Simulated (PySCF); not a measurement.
Compound: bicyclo[2.1.0]pentane, C5H8.
InChI=1S/C5H8/c1-2-5-3-4(1)5/h4-5H,1-3H2/t4-,5+

Linear response at PBE0/aug-cc-pVTZ (PySCF, frozen core in the response, non-relativistic). Isolated species at its PBE0-D3(BJ)/def2-TZVP geometry, gas phase.

Static isotropic polarisability: 55.90 au (8.28 Å³), principal values 51.9, 55.9, 59.9 au.

(1) What is the polarisability at 1064 nm and at the sodium D line?

(2) What is the isotropic C6 coefficient between two such molecules, C6 = (3/π)∫α(iω)² dω?

(3) Which effective excitation energy ω̄ makes London's formula C6 = (3/4)α²ω̄ exact here?

(4) What molar refraction at the D line follows from R = (4π/3)·N_A·α′, with α′ the polarisability volume?

(5) The lowest 10 singlets have (eV, f): 6.37, 0.005; 6.77, 0.001; 6.78, 0.049; 6.88, 0.007; 7.02, 0.001; 7.40, 0.001; 7.44, 0.002; 7.50, 0.001; 7.54, 0.004; 7.57, 0.030. What share of the static polarisability do they carry in the sum over states α = Σ f/ω²?

(6) How many electrons N does the Slater–Kirkwood formula C6 = (3/4)·√N·α^(3/2) need to give this C6?

(7) What three-body coefficient follows from the one-pole estimate C9 = (3/4)·α·C6?

Results:

(1) 56.31 au at 1064 nm (+0.7 %), 57.28 au at 589.3 nm (+2.5 %). The rise at 589.3 nm is 3.35 times that at 1064 nm; a pure ω² law gives 3.26. The lowest singlet lies at 195 nm, shorter than both wavelengths.

(2) 1360 au (Eh·bohr⁶) by a ten-point quadrature over imaginary frequencies, which is 813 eV·Å⁶ or 78.4 J·nm⁶/mol.

(3) ω̄ = 4·C6/(3α²) = 0.580 Eh = 15.8 eV. A one-pole form α(ω) = α/(1 − ω²/ω̄²) fitted to the 1064 nm value gives 13.7 eV.

(4) α′ = 8.49 Å³ gives R = 21.41 cm³/mol, for isolated, non-vibrating species.

(5) 1.50 au, 2.7 % of α; the largest term, 0.79 au, is that of the state at 6.78 eV. Their oscillator strengths add up to 0.10. Higher states carry the rest.

(6) N = (4·C6/3)²/α³ = 18.8; the species has 38 electrons in all.

(7) 57000 au. This is an estimate from the two numbers above, not a computed integral.

Run time: the TDDFT PBE0/aug-cc-pVTZ run behind this (13 atoms in its input) took 50 s (wall time) on 2 threads of Intel Xeon Platinum 8488C, with a peak memory of 1.9 GiB. The host was shared, so the time is rough.
